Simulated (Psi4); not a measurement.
# wB97X-D/def2-QZVPP (density fitting, sweep point 6) run of MgHCl (SMILES [MgH][Cl])

Aim: the vertical electron affinity of MgHCl at wB97X-D/def2-QZVPP (density fitting, sweep point 6), from 2 runs. 

Program for the calculation: Psi4 1.11.

## (1) The structure to begin with

MgHCl: 3 atoms, total charge 0, spin state singlet. SMILES: `[MgH][Cl]`. The shape is that of a PBE0-D4/def2-TZVP optimisation.

Bond lengths: Mg1–Cl2 2.187 Å, Mg1–H3 1.686 Å. Angles: Cl2–Mg1–H3 179.9°.

## (2) A single-point energy at wB97X-D/def2-QZVPP (density fitting, sweep point 6)

File job.inp:

```
memory 1600 mb

molecule geom {
  Mg    -0.150000    -0.002000    -0.082600
  Cl     1.766500    -0.265500     0.937500
  H     -1.627500     0.202700    -0.868200
  units angstrom
  symmetry c1
}

set {
  basis def2-QZVPP
  puream true
  scf_type df
  dft_radial_points 99
  dft_spherical_points 590
}

E, wfn = energy('wb97x-d', return_wfn=True)
```

Launch:

```console
$ psi4 job.inp job.out -n 1
```

job.out:

```text
[...]
  Running in c1 symmetry.
[...]
  Nuclear repulsion =   55.450201829477777
[...]
  Multiplicity = 1
[...]
  Nalpha       = 15
  Nbeta        = 15
[...]
    Number of basis functions: 163
[...]
   @DF-RKS iter   1:  -660.90560425451827   -5.47670e-01   2.59305e-03 DIIS/ADIIS
[...]
   @DF-RKS iter   7:  -660.96749702639102   -1.93106e-07   6.41129e-07 DIIS
[...]
    Orbital Energies [Eh]
    ---------------------
    Doubly Occupied:
       1A   -101.656786     2A    -47.000118     3A     -9.540843
       4A     -7.283235     5A     -7.281243     6A     -7.281243
       7A     -3.253427     8A     -1.986109     9A     -1.986109
      10A     -1.979020    11A     -0.871001    12A     -0.433854
      13A     -0.389726    14A     -0.389726    15A     -0.373443
[...]
  @DF-RKS Final Energy:  -660.96749702639102
   => Energetics <=
    Nuclear Repulsion Energy =             55.4502018294777770
    One-Electron Energy =               -1026.8362490542390333
    Two-Electron Energy =                 343.2539870123339369
    DFT Exchange-Correlation Energy =     -32.8352354704924139
    Empirical Dispersion Energy =          -0.0002013434714032
    VV10 Nonlocal Energy =                  0.0000000000000000
    Total Energy =                       -660.9674970263911291
[...]
 Multipole Moments:
 ------------------------------------------------------------------------------------
     Multipole            Electronic (a.u.)      Nuclear  (a.u.)        Total (a.u.)
 ------------------------------------------------------------------------------------
 L = 1.  Multiply by 2.5417464519 to convert [e a0] to [Debye]
 Dipole X            :          2.9925360           -3.5954100           -0.6028740
 Dipole Y            :         -0.4032840            0.4821640            0.0788800
 Dipole Z            :          0.0000000            0.0000000            0.0000000
 Magnitude           :                                                    0.6080124
[...]
```

Run time: 6.9 s. Hardware: 1 thread of Intel Xeon 6975P-C (Granite Rapids), shared host; peak memory 0.93 GiB.

## (3) The doublet anion

File input.inp:

```
memory 1600 mb

molecule geom {
  -1 2
  Mg    -0.150000    -0.002000    -0.082600
  Cl     1.766500    -0.265500     0.937500
  H     -1.627500     0.202700    -0.868200
  symmetry c1
}

set {
  reference            uks
  puream               true
  scf_type             df
  dft_radial_points    99
  dft_spherical_points 590
  maxiter              150
}

e, wfn = energy("wb97x-d/def2-QZVPP", return_wfn=True)
print_variables()
```

Launch:

```console
$ psi4 -i input.inp -o input.out -n 1
```

input.out:

```text
[...]
  Running in c1 symmetry.
[...]
  Nuclear repulsion =   55.450201829477777
[...]
  Multiplicity = 2
[...]
  Nalpha       = 16
  Nbeta        = 15
[...]
    Number of basis functions: 163
[...]
   @DF-UKS iter   1:  -660.83791477194166   -4.79980e-01   2.98287e-03 ADIIS/DIIS
[...]
   @DF-UKS iter  10:  -660.94930700191469   -5.67886e-07   6.29567e-07 DIIS
[...]
   @S^2 Observed:                7.522489506E-01
[...]
    Orbital Energies [Eh]
    ---------------------
    Alpha Occupied:
       1A   -101.480648     2A    -46.796974     3A     -9.365356
       4A     -7.107294     5A     -7.105819     6A     -7.105819
       7A     -3.048584     8A     -1.780480     9A     -1.780480
      10A     -1.776114    11A     -0.697740    12A     -0.260025
      13A     -0.217186    14A     -0.217186    15A     -0.201681
      16A      0.018965
    Alpha Virtual:
      17A      0.151898    18A      0.151899    19A      0.189022
      20A      0.236956    21A      0.261942    22A      0.261943
      23A      0.267167    24A      0.267167    25A      0.297076
[...]
  @DF-UKS Final Energy:  -660.94930700191469
   => Energetics <=
    Nuclear Repulsion Energy =             55.4502018294777770
    One-Electron Energy =               -1032.3673617941656175
    Two-Electron Energy =                 348.8441723638248959
    DFT Exchange-Correlation Energy =     -32.8761180575804488
    Empirical Dispersion Energy =          -0.0002013434714032
    VV10 Nonlocal Energy =                  0.0000000000000000
    Total Energy =                       -660.9493070019148035
[...]
 Multipole Moments:
 ------------------------------------------------------------------------------------
     Multipole            Electronic (a.u.)      Nuclear  (a.u.)        Total (a.u.)
 ------------------------------------------------------------------------------------
 L = 1.  Multiply by 2.5417464519 to convert [e a0] to [Debye]
 Dipole X            :          4.5518795           -3.5954100            0.9564695
 Dipole Y            :         -0.5795061            0.4821640           -0.0973420
 Dipole Z            :         -0.0000022            0.0000000           -0.0000022
 Magnitude           :                                                    0.9614101
[...]
```

It took 11 s on 1 thread of Intel Xeon 6975P-C (Granite Rapids), shared host; peak memory 0.93 GiB.

## (4) What came out

Level: wB97X-D/def2-QZVPP (density fitting, sweep point 6).

```
                                         quantity          value
                      singlet MgHCl: total energy  -660.96750 Eh
                     singlet MgHCl: dipole moment         1.55 D
                       singlet MgHCl: HOMO energy      -10.16 eV
                       singlet MgHCl: LUMO energy        0.51 eV
                     singlet MgHCl: HOMO–LUMO gap       10.67 eV
                 singlet MgHCl: dispersion energy   -0.53 kJ/mol
                      doublet anion: total energy  -660.94931 Eh
doublet anion: HOMO energy (highest over α and β)        0.52 eV
 doublet anion: LUMO energy (lowest over α and β)        4.13 eV
                 doublet anion: dispersion energy   -0.53 kJ/mol
                              doublet anion: ⟨S²⟩          0.752
vertical electron affinity (to the doublet anion)      -0.495 eV
```

What this shows: The anion lies 0.49 eV (47.8 kJ/mol) above the neutral: the electron isn't bound at this level, and such a value depends on the basis. Without diffuse functions anions come out too high. The HOMO (doublet anion) lies at positive energy, 0.52 eV; only total energies tell whether the electron is bound.
